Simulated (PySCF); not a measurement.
**Dipole moment and polarisability of methylisothiocyanate**

Compound: methylisothiocyanate, C2H3NS.
Cartesian coordinates in Å at the GFN2-xTB level; atoms count from 1:
```
atom  x, y, z in Å
C1    -0.9781   -0.0232    0.1295
N2     0.3771    0.3469    0.1408
C3     1.5307    0.0582    0.1166
S4     3.0841   -0.0519    0.1038
H5    -1.2208   -0.5727   -0.7836
H6    -1.5738    0.8894    0.1670
H7    -1.2158   -0.6418    0.9985
```

Level: B3LYP/def2-SVPD (PySCF), static field, nuclei fixed, core orbitals frozen in the response. The polarisability tensor in these axes (au):

```
x   91.74 -3.06 -0.48
y   -3.06 39.89  0.04
z   -0.48  0.04 39.53
```

**Question.** Diagonalise the tensor; give its mean and Δα, where Δα² is half the sum of the squared differences of the eigenvalues.

**Answer.** Principal values 39.52, 39.71 and 91.93 au; mean 57.05 au = 8.45 Å³ = 9.41 × 10⁻⁴⁰ C²·m²/J; Δα = 52.31 au (92 % of the mean).

**Question.** What is the dipole moment, and where does it point?

**Answer.** (-3.21, -0.34, 0.00) D, 3.23 D in size, pointing from the negative to the positive side. Measured along this direction, the outermost atoms are S4 at the negative end and H6 at the positive end.

**Question.** Find the Langevin capture rate constant for NO+ (29.998 u) meeting this molecule (72.999 u), k = 2.342 × 10⁻⁹ cm³/s × √(α in Å³ / reduced mass in u).

**Answer.** The reduced mass is 21.26 u, so k = 1.48 × 10⁻⁹ cm³/s. The formula leaves out the permanent dipole, which adds to the capture rate.

**Question.** Traceless (Buckingham) quadrupole moment about the centre of nuclear charge: eigenvalues?

**Answer.** -2.49, -2.23, 4.72 D·Å. The values depend on the origin, since the dipole doesn't vanish. The electronic extent ⟨r²⟩ about the same centre is 471 bohr², a root-mean-square distance of 1.86 Å for the 38 electrons.

**Question.** What molar refraction does this α imply?

**Answer.** Lorentz–Lorenz: R = (4π/3)N_A α = 2.5225 cm³/(mol·Å³) × 8.45 Å³ = 21.3 cm³/mol, in the limit of long wavelengths.

**Question.** Refractivity n − 1 of an ideal gas of it at 273.15 K and 1 atm, from the electronic α?

**Answer.** N = p/kT = 2.6868 × 10¹⁹ cm⁻³, so n − 1 = 2π × N × 8.45 × 10⁻²⁴ cm³ = 1427 × 10⁻⁶ at long wavelengths.

Geometry: GFN2-xTB; no solvent, vibrations or thermal averaging.

Timing: the TDDFT B3LYP/def2-SVPD run behind this (7 atoms in its input) needed 9 s of wall time on one thread (processor not recorded).
